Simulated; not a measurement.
# CH2ClF: interaction energy of a dimer with the counterpoise correction from a Python script

How strongly do two molecules of CH2ClF bind, and how much of that is basis error? Wanted for CH2ClF: the interaction energy of a dimer with the counterpoise correction.

All numbers are computed with the Python package of the program. Level of theory: PBE0/def2-SVPD.

**1. The system**

Bond lengths: F1–C2 1.308 Å, C2–Cl3 1.778 Å, C2–H4 1.140 Å, C2–H5 1.101 Å. Angles: F1–C2–Cl3 109.3°, F1–C2–H4 109.3°, F1–C2–H5 111.1°, Cl3–C2–H4 111.2°, Cl3–C2–H5 108.6°, H4–C2–H5 107.4°.

No structure file is read: the coordinates are typed or built in the script.

**2. The code**

Input file run_dimer.py:

```python
# -*- coding: utf-8 -*-
"""Interaction energy of two CH2ClF molecules, with the counterpoise correction."""

import dft as az

FIRST = [
    ("F", (-0.9636, 0.5266, 0.7387)),
    ("C", (0.0613, 0.0864, 0.0565)),
    ("Cl", (-0.466, -1.2328, -1.0119)),
    ("H", (0.8702, -0.2662, 0.7782)),
    ("H", (0.4981, 0.8859, -0.5615)),
]
SECOND = [
    ("F", (1.5869, 0.8984, 3.921)),
    ("C", (1.6159, 1.5192, 2.7706)),
    ("Cl", (1.8804, 3.2554, 3.0456)),
    ("H", (0.6359, 1.3341, 2.2184)),
    ("H", (2.4288, 1.1363, 2.1347)),
]

def energy(atoms, ghosts=()):
    molecule = az.Crystal.molecule()
    for symbol, xyz in atoms:
        molecule = molecule.atom(symbol, xyz)
    calc = (
        molecule.calculation()
        .basis(gaussian="def2-SVPD")
        .functional("pbe0")
    )
    deck = calc.input()
    if ghosts:
        deck = deck.set(az.key.basis.gaussian.ghost_atoms, [{"symbol": s, "position_ang": list(xyz)} for s, xyz in ghosts])
    return az.Session.from_dict(deck).plan().execute().report["free_energy_ev"]


def main():
    # monomers in their own basis and in the basis of the dimer
    both = energy(FIRST + SECOND)
    alone = energy(FIRST) + energy(SECOND)
    ghosted = energy(FIRST, SECOND) + energy(SECOND, FIRST)
    print(f"dimer {both:.6f} eV")
    print(f"interaction, uncorrected   {(both - alone):8.3f} eV")
    print(f"interaction, counterpoise  {(both - ghosted):8.3f} eV")
    print(f"basis-set superposition    {(alone - ghosted):8.3f} eV")


if __name__ == "__main__":
    main()
```

**3. The calls as engine input**

The engine receives this input (first run):

```yaml
crystal:
  periodic: [false, false, false]
  atoms:
    - { symbol: F, position_ang: [-0.9636, 0.5266, 0.7387] }
    - { symbol: C, position_ang: [0.0613, 0.0864, 0.0565] }
    - { symbol: Cl, position_ang: [-0.466, -1.2328, -1.0119] }
    - { symbol: H, position_ang: [0.8702, -0.2662, 0.7782] }
    - { symbol: H, position_ang: [0.4981, 0.8859, -0.5615] }
    - { symbol: F, position_ang: [1.5869, 0.8984, 3.921] }
    - { symbol: C, position_ang: [1.6159, 1.5192, 2.7706] }
    - { symbol: Cl, position_ang: [1.8804, 3.2554, 3.0456] }
    - { symbol: H, position_ang: [0.6359, 1.3341, 2.2184] }
    - { symbol: H, position_ang: [2.4288, 1.1363, 2.1347] }
basis:
  gaussian:
    orbitals: def2-SVPD
hamiltonian:
  xc: pbe0
```

**4. The run**

Launch:

```
python run_dimer.py
```

What it wrote:

```text
dimer -32588.897794 eV
interaction, uncorrected      0.051 eV
interaction, counterpoise     0.088 eV
basis-set superposition       0.036 eV
```

It took 17 s on 1 thread of Arm Neoverse V2, shared host; peak memory 0.46 GiB.

**5. Inputs of later runs**

The engine's inputs for some of the other runs:

Run 2, against run 1:

```diff
@@ -9,5 +8,0 @@
-    - { symbol: F, position_ang: [1.5869, 0.8984, 3.921] }
-    - { symbol: C, position_ang: [1.6159, 1.5192, 2.7706] }
-    - { symbol: Cl, position_ang: [1.8804, 3.2554, 3.0456] }
-    - { symbol: H, position_ang: [0.6359, 1.3341, 2.2184] }
-    - { symbol: H, position_ang: [2.4288, 1.1363, 2.1347] }
```

Run 4, against run 1:

```diff
@@ -9,5 +8,0 @@
-    - { symbol: F, position_ang: [1.5869, 0.8984, 3.921] }
-    - { symbol: C, position_ang: [1.6159, 1.5192, 2.7706] }
-    - { symbol: Cl, position_ang: [1.8804, 3.2554, 3.0456] }
-    - { symbol: H, position_ang: [0.6359, 1.3341, 2.2184] }
-    - { symbol: H, position_ang: [2.4288, 1.1363, 2.1347] }
@@ -16,0 +12,6 @@
+    ghost_atoms:
+      - { symbol: F, position_ang: [1.5869, 0.8984, 3.921] }
+      - { symbol: C, position_ang: [1.6159, 1.5192, 2.7706] }
+      - { symbol: Cl, position_ang: [1.8804, 3.2554, 3.0456] }
+      - { symbol: H, position_ang: [0.6359, 1.3341, 2.2184] }
+      - { symbol: H, position_ang: [2.4288, 1.1363, 2.1347] }
```

Run 5, against run 1:

```diff
@@ -4,5 +3,0 @@
-    - { symbol: F, position_ang: [-0.9636, 0.5266, 0.7387] }
-    - { symbol: C, position_ang: [0.0613, 0.0864, 0.0565] }
-    - { symbol: Cl, position_ang: [-0.466, -1.2328, -1.0119] }
-    - { symbol: H, position_ang: [0.8702, -0.2662, 0.7782] }
-    - { symbol: H, position_ang: [0.4981, 0.8859, -0.5615] }
@@ -16,0 +12,6 @@
+    ghost_atoms:
+      - { symbol: F, position_ang: [-0.9636, 0.5266, 0.7387] }
+      - { symbol: C, position_ang: [0.0613, 0.0864, 0.0565] }
+      - { symbol: Cl, position_ang: [-0.466, -1.2328, -1.0119] }
+      - { symbol: H, position_ang: [0.8702, -0.2662, 0.7782] }
+      - { symbol: H, position_ang: [0.4981, 0.8859, -0.5615] }
```

Lines on the test bed's own set-up are left out of the output.

A comment line of the script is reworded here; the code is as run.

**6. Run by run**

From the records of these 5 runs:

```tsv
run	system	ghost atoms	energy (eV)	SCF cycles	CPU time (s)
1	C2H4Cl2F2	not set	-32588.8978	15	6
2	CH2ClF	not set	-16294.4746	14	1.1
3	CH2ClF	not set	-16294.4746	14	1.1
4	CH2ClF	a list of 5	-16294.4925	15	4.1
5	CH2ClF	a list of 5	-16294.4931	15	4.1
```

Totals carry meaning only in balanced differences at one level of theory.

**7. Outcome**

| quantity | value |
| --- | --- |
| interaction energy, uncorrected | 0.051 eV |
| interaction energy, counterpoise | 0.088 eV |
| runs compared | 5 |

What this shows: The pair is unbound at this geometry and level. Uncorrected it is 0.051 eV, with the counterpoise correction 0.088 eV; the difference, 0.04 eV, is the superposition error. The pose is repulsive. What to keep in mind:
- The dimer is a generated trial pose of unrelaxed monomers, not a minimum, so the figure is no binding energy, and the basis set is small.
- This level lacks the dispersion part of the attraction (electrostatics and induction are there), which can decide the sign where the interaction is weak.
